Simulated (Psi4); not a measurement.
**[C3H3]− (SMILES C#C[CH2-]) at HF/aug-cc-pVDZ-DK (sfX2C, density fitting)**

What is the vertical electron affinity of [C3H3]− at HF/aug-cc-pVDZ-DK (sfX2C, density fitting)? 

The results are computed with Psi4 1.11.

### Step 1. The structure to begin with

The species is [C3H3]− (6 atoms), meant as a singlet with charge -1. As SMILES, `C#C[CH2-]`. The shape is that of a GFN2-xTB optimisation.

Bond lengths: C1–C2 1.255 Å, C2–C3 1.343 Å, C1–H4 1.091 Å, C3–H5 1.092 Å, C3–H6 1.091 Å. Angles: C1–C2–C3 164.4°, C2–C1–H4 129.2°, C2–C3–H5 122.3°, C2–C3–H6 122.4°, H5–C3–H6 115.2°.

### Step 2. The charge distribution at HF/aug-cc-pVDZ-DK (sfX2C, density fitting)

File c3h3.xyz:

```xyz
6
C3H3
C     -1.120160    -0.982420    -0.458390
C     -0.252910    -0.138410    -0.126320
C      0.818480     0.476380     0.400200
H     -2.013560    -0.849860    -1.070370
H      1.769820     0.549390    -0.130810
H      0.798330     0.944930     1.385710
```

File calc.py:

```python
import psi4

psi4.set_memory(1600000000)
psi4.set_num_threads(1)
psi4.set_output_file('psi4.out', False)

with open('c3h3.xyz') as f:
    atoms = ''.join(f.readlines()[2:])
mol = psi4.geometry('-1 1\n' + atoms + 'no_reorient\nno_com')

psi4.set_options(dict(basis='aug-cc-pVDZ-DK', reference='rhf', relativistic='x2c'))

result, w = psi4.energy('hf', return_wfn=True)
psi4.oeprop(w, 'WIBERG_LOWDIN_INDICES', 'MULLIKEN_CHARGES', 'QUADRUPOLE', 'MULTIPOLE(3)', 'MAYER_INDICES', title='HF')
print(f'hf energy: {result:.10f} Eh')
for k, v in sorted(psi4.core.scalar_variables().items()):
    print(f'{k:45s} {v:18.10f}')
```

Command:

```console
python calc.py
```

psi4.out (excerpt; [...] marks lines left out):

```text
[...]
  Running in c1 symmetry.
[...]
  Nuclear repulsion =   53.360251206202385
[...]
  Multiplicity = 1
[...]
  Nalpha       = 11
  Nbeta        = 11
[...]
    Number of basis functions: 96
[...]
    WARNING: The X2C and Dirac Hamiltonians have substatially different eigenvalues!
             This is probably caused by the recontraction of the basis set.
[...]
   @DF-RHF iter   1:  -115.09481943601072   -8.75628e-01   5.34830e-03 ADIIS/DIIS
[...]
   @DF-RHF iter   9:  -115.28364640393639   -2.21978e-07   8.80405e-07 DIIS
[...]
    Orbital Energies [Eh]
    ---------------------
    Doubly Occupied:
       1A    -11.038098     2A    -11.006590     3A    -10.988097
       4A     -0.831483     5A     -0.703867     6A     -0.466291
       7A     -0.387761     8A     -0.370900     9A     -0.220563
      10A     -0.146653    11A     -0.054121
[...]
  @DF-RHF Final Energy:  -115.28364640393639
   => Energetics <=
    Nuclear Repulsion Energy =             53.3602512062023848
    One-Electron Energy =                -264.8589817995854219
    Two-Electron Energy =                  96.2150841894466566
    Total Energy =                       -115.2836464039363875
[...]
 Multipole Moments:
 ------------------------------------------------------------------------------------
     Multipole            Electronic (a.u.)      Nuclear  (a.u.)        Total (a.u.)
 ------------------------------------------------------------------------------------
 L = 1.  Multiply by 2.5417464519 to convert [e a0] to [Debye]
 Dipole X            :          5.6774161           -5.2401161            0.4373000
 Dipole Y            :          7.0774970           -6.0891511            0.9883459
 Dipole Z            :          1.7616673           -1.7433290            0.0183383
 Magnitude           :                                                    1.0809233
 L = 2.  Multiply by 1.3450342976 to convert [e a0^2] to [Debye ang]
 Quadrupole XX       :        -90.5473896           70.5492637          -19.9981259
 Quadrupole XY       :        -48.0542921           44.9604692           -3.0938230
[...]
  Mulliken Charges: (a.u.)
   Center  Symbol    Alpha    Beta     Spin     Total
       1     C     3.14249  3.14249  0.00000 -0.28498
       2     C     3.10345  3.10345  0.00000 -0.20690
       3     C     2.76597  2.76597  0.00000  0.46805
       4     H     0.68572  0.68572  0.00000 -0.37144
       5     H     0.65085  0.65085  0.00000 -0.30170
       6     H     0.65152  0.65152  0.00000 -0.30304
   Total alpha = 11.00000, Total beta = 11.00000, Total charge = -1.00000
  Mayer Bond Indices:
[...]
```

Standard output:

```text
hf energy: -115.2836464039 Eh
CURRENT ENERGY                                   -115.2836464039
CURRENT REFERENCE ENERGY                         -115.2836464039
DD SOLVATION ENERGY                                 0.0000000000
HF KINETIC ENERGY                                 115.3544685508
HF POTENTIAL ENERGY                              -230.6381149548
HF TOTAL ENERGY                                  -115.2836464039
HF VIRIAL RATIO                                     1.9993860477
NUCLEAR REPULSION ENERGY                           53.3602512062
ONE-ELECTRON ENERGY                              -264.8589817996
PCM POLARIZATION ENERGY                             0.0000000000
PE ENERGY                                           0.0000000000
SCF ITERATION ENERGY                             -115.2836464039
SCF ITERATIONS                                      9.0000000000
SCF TOTAL ENERGY                                 -115.2836464039
TWO-ELECTRON ENERGY                                96.2150841894
```

It took 2.6 s on 1 thread of AMD EPYC 7B13 (Zen 3), shared host; peak memory 0.21 GiB.

Atomic charges (e):

| atom | Mulliken |
| --- | --- |
| C1 | -0.285 |
| C2 | -0.207 |
| C3 | +0.468 |
| H4 | -0.371 |
| H5 | -0.302 |
| H6 | -0.303 |

### Step 3. Doublet [C3H3]2−

c3h3.xyz is that of step 2.

File c3h3.py:

```python
import psi4

psi4.set_memory(1600000000)
psi4.set_num_threads(1)
psi4.set_output_file('run.log', False)

with open('c3h3.xyz') as f:
    atoms = ''.join(f.readlines()[2:])
molecule = psi4.geometry('-2 2\n' + atoms + 'no_reorient\nno_com')

psi4.set_options(dict(basis='aug-cc-pVDZ-DK', reference='uhf', relativistic='x2c'))

e_tot, wfn = psi4.energy("hf", return_wfn=True)
psi4.oeprop(wfn, "WIBERG_LOWDIN_INDICES", "MULLIKEN_CHARGES", "QUADRUPOLE", "MULTIPOLE(3)", "MAYER_INDICES", title="HF")
print(f'hf energy: {e_tot:.10f} Eh')
```

Command:

```console
python c3h3.py
```

run.log (excerpt; [...] marks lines left out):

```text
[...]
  Running in c1 symmetry.
[...]
  Nuclear repulsion =   53.360251206202385
[...]
  Multiplicity = 2
[...]
  Nalpha       = 12
  Nbeta        = 11
[...]
    Number of basis functions: 96
[...]
    WARNING: The X2C and Dirac Hamiltonians have substatially different eigenvalues!
             This is probably caused by the recontraction of the basis set.
[...]
   @DF-UHF iter   1:  -114.52684524440559   -3.07653e-01   7.71268e-03 ADIIS/DIIS
[...]
   @DF-UHF iter  17:  -115.13040170144237   -7.65775e-08   9.25599e-07 DIIS
[...]
   @S^2 Observed:                7.502545035E-01
[...]
  @DF-UHF Final Energy:  -115.13040170144237
   => Energetics <=
    Nuclear Repulsion Energy =             53.3602512062023848
    One-Electron Energy =                -267.0794892930221067
    Two-Electron Energy =                  98.5888363853773626
    Total Energy =                       -115.1304017014423664
  UHF NO Occupations:
  HONO-2 :   10  A 1.9999655
  HONO-1 :   11  A 1.9999203
[...]
 Multipole Moments:
 ------------------------------------------------------------------------------------
     Multipole            Electronic (a.u.)      Nuclear  (a.u.)        Total (a.u.)
 ------------------------------------------------------------------------------------
 L = 1.  Multiply by 2.5417464519 to convert [e a0] to [Debye]
 Dipole X            :         11.8979401           -5.2401161            6.6578241
 Dipole Y            :          7.9390681           -6.0891511            1.8499170
 Dipole Z            :          5.5421894           -1.7433290            3.7988604
 Magnitude           :                                                    7.8854394
 L = 2.  Multiply by 1.3450342976 to convert [e a0^2] to [Debye ang]
 Quadrupole XX       :       -148.0375798           70.5492637          -77.4883161
 Quadrupole XY       :        -56.0142068           44.9604692          -11.0537376
[...]
  Mulliken Charges: (a.u.)
   Center  Symbol    Alpha    Beta     Spin     Total
       1     C     3.50090  3.13645  0.36444 -0.63735
       2     C     1.90303  3.07609 -1.17306  1.02088
       3     C     1.33890  2.80164 -1.46274  1.85947
       4     H     4.17260  0.66010  3.51250 -3.83270
       5     H     0.54279  0.66247 -0.11968 -0.20526
       6     H     0.54179  0.66325 -0.12146 -0.20505
   Total alpha = 12.00000, Total beta = 11.00000, Total charge = -2.00000
  Mayer Bond Indices:
[...]
```

On the terminal:

```text
hf energy: -115.1304017014 Eh
```

It took 2.9 s on 1 thread of AMD EPYC 7B13 (Zen 3), shared host; peak memory 0.21 GiB.

Atomic charges (e):

| atom | Mulliken |
| --- | --- |
| C1 | -0.637 |
| C2 | +1.021 |
| C3 | +1.859 |
| H4 | -3.833 |
| H5 | -0.205 |
| H6 | -0.205 |

### Step 4. Outcome

Level: HF/aug-cc-pVDZ-DK (sfX2C, density fitting).

| quantity | value |
| --- | --- |
| singlet [C3H3]−: total energy | -115.28365 Eh |
| singlet [C3H3]−: HOMO energy | -1.47 eV |
| singlet [C3H3]−: LUMO energy | 4.25 eV |
| singlet [C3H3]−: HOMO–LUMO gap (to an unbound level, set by the basis) | 5.72 eV |
| doublet [C3H3]2−: total energy | -115.13040 Eh |
| doublet [C3H3]2−: HOMO energy (highest over α and β) | 4.08 eV |
| doublet [C3H3]2−: LUMO energy (lowest over α and β) | 6.23 eV |
| doublet [C3H3]2−: ⟨S²⟩ | 0.750 |
| vertical electron affinity (to the doublet dianion) | -4.170 eV |

What this shows: The dianion lies 4.17 eV (96 kcal/mol) above the anion: the electron isn't bound at this level, and such a value depends on the basis. Hartree–Fock misses the correlation that binds many anions. Mulliken charges (doublet [C3H3]2−) run from -3.83 on H4 to +1.86 on C3; in a basis this large or diffuse they mean little. The HOMO (doublet [C3H3]2−) lies at positive energy, 4.08 eV: the electron is unbound at this level or held by a compact basis; values depend on the basis.
